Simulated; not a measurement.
The input, for the program:

```yaml
crystal:
  periodic: [false, false, false]
  atoms:
    - {symbol: O, position_ang: [0.000000, -0.145286, 0.104329]}
    - {symbol: H, position_ang: [0.000000, 1.867738, -2.521926]}
    - {symbol: H, position_ang: [0.000000, 0.438442, 0.865879]}
basis:
  gaussian: {orbitals: 6-31G}
magnetization: {spin_polarized: false, initial_magnetization: 1}
correlation: {active_space: {ras: {orbitals: [3, 1, 8], electrons: 7, max_holes: 2, max_particles: 2}, fixed_orbitals: true}}
scf: {lower_state_search: full}
output: {forces: true}
```

```sh
$ dft run in.yaml --threads 1 --pin off --events-out ev --progress --plain --max-ram 2393MiB
```

(1) One thing in this input was set wrong on purpose, beside settings that are merely unusual. What is the gravest fault, and what does the program do?

## Answers

(1) Multiplicity of wrong parity. How the run ends: refused.
```
Error: a molecule whose nuclei and cores have a total charge of 10 cannot have a net charge of 0 together with 1 unpaired electrons
```

The run behind this (3 atoms in its input) lasted 0.03 s of wall time on one thread of Intel Xeon Platinum 8488C. The host was shared, and the program was a development build.
